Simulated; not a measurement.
Compounds of Si with 4 ligands, in which CH3 is traded for Cl. Quantity: electronic atomisation energy to ground-state atoms, in kcal/mol. Geometries: B3LYP-D3(BJ)/def2-TZVP minima from the program. Valence correlation only, unless marked. UHF or UKS for open shells. No spin-orbit coupling. No relativistic terms. CBS(X,Y): correlation extrapolated as X^-3; Hartree-Fock from the larger set. [CCSD(T)-MP2]/basis is that difference in the basis named. The first level has limits of its own: it lacks core correlation, which all-electron functionals hold.

```csv
n(Cl),species (SMILES),"RI-MP2/CBS(cc-pV(T+d)Z,cc-pV(Q+d)Z)+[CCSD(T)-MP2]/cc-pV(T+d)Z",PBE/def2-TZVPD,PBE0-D4/def2-TZVPD (unnamed code + dftd4)
0,C[Si](C)(C)C,1543.4,1545.7,1544.0
1,C[Si](C)(C)Cl,?,?,?
2,C[Si](C)(Cl)Cl,972.4,973.1,973.2
3,C[Si](Cl)(Cl)Cl,681.8,681.7,682.5
4,Cl[Si](Cl)(Cl)Cl,387.5,386.6,388.0
```

Task: Fit a straight line through the known rows at each level by least squares, predict the withheld row (n(Cl) = 1), and compare with the run.

Result: 
- The known rows have mean n(Cl) = 2.25 and Σ(n(Cl) - mean)² = 8.75.
- RI-MP2/CBS(cc-pV(T+d)Z,cc-pV(Q+d)Z)+[CCSD(T)-MP2]/cc-pV(T+d)Z: mean 896.275, Σ(n(Cl) - mean)(y - mean) = -2526.275, slope -288.717 kcal/mol a step; the line gives 896.275 + (-288.717)×(1 - 2.25) = 1257.2; the run gives 1259.6, +2.4 from the line, whose largest residual on the known rows is 3.9.
- PBE/def2-TZVPD: mean 896.775, Σ(n(Cl) - mean)(y - mean) = -2533.275, slope -289.517 kcal/mol a step; the line gives 896.775 + (-289.517)×(1 - 2.25) = 1258.7; the run gives 1261.0, +2.3 from the line, whose largest residual on the known rows is 3.9.
- PBE0-D4/def2-TZVPD: mean 896.925, Σ(n(Cl) - mean)(y - mean) = -2526.425, slope -288.734 kcal/mol a step; the line gives 896.925 + (-288.734)×(1 - 2.25) = 1257.8; the run gives 1260.3, +2.5 from the line, whose largest residual on the known rows is 4.1.
- PBE minus the first level along the series: +2.3, +1.4, +0.7, -0.1, -0.9 kcal/mol.
